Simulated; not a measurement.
Input (B97M-V/def2-TZVPD):

Input:
```yaml
crystal:
  periodic: [false, false, false]
  atoms:
    - {symbol: B, position_ang: [0.58796144, 0.28727838, 0.11862470]}
    - {symbol: Cl, position_ang: [1.39300782, -0.91100787, -0.88783579]}
    - {symbol: Cl, position_ang: [-0.61998965, -0.34876974, 1.46410158]}
    - {symbol: Cl, position_ang: [-0.94594800, 1.17528397, -0.61115541]}
basis:
  gaussian:
    orbitals: def2-TZVPD
hamiltonian:
  xc: {name: B97M-V}
magnetization: {spin_polarized: true, initial_magnetization: 2}
output: {forces: true}
```

Output:

```
WARN dft: RAYON_NUM_THREADS=1 ignored (pool sized by the plan → 1); use --threads N
Functional definition: B97M-V
integrals: 0.12 GiB planned
1005 factors; their error is unknown
mean field: 1.02 GiB planned
mean field evaluation 1: about -38233.4010 eV, gradient 1.5e1 eV
mean field evaluation 2: about -38224.3780 eV, gradient 3.5e1 eV
mean field evaluation 4: about -38234.6607 eV, gradient 3.8e0 eV
mean field evaluation 8: about -38234.7658 eV, gradient 1.7e-1 eV
mean field evaluation 16: about -38234.7532 eV, gradient 5.9e-4 eV
mean field evaluation 32: about -38234.0032 eV, gradient 1.9e0 eV
mean field -38234.75321285 eV, -1405.1012641256 hartree, gradient 5.5e-5 eV, S^2 2.005849; 6 other end points of the search recorded, 0 dependent functions left out
the calculation of the forces begins
reference -38234.75330774 eV, -1405.1012676127 hartree; 29, 27 occupied and 146, 148 virtual orbitals, 1005 factors
Total energy: -38234.75330774 eV, -1405.1012676127 hartree
Atom 0 at     0.587961     0.287278     0.118625 Å, force    -0.095602    -0.104514    -0.061738 eV/Å
Atom 1 at     1.393008    -0.911008    -0.887836 Å, force    -0.135729     0.153985     0.134404 eV/Å
Atom 2 at    -0.619990    -0.348770     1.464102 Å, force     0.095339     0.070301    -0.165742 eV/Å
Atom 3 at    -0.945948     1.175284    -0.611155 Å, force     0.135991    -0.119772     0.093076 eV/Å
Dipole moment:    -0.247114     0.064185     0.085951 e Å
```
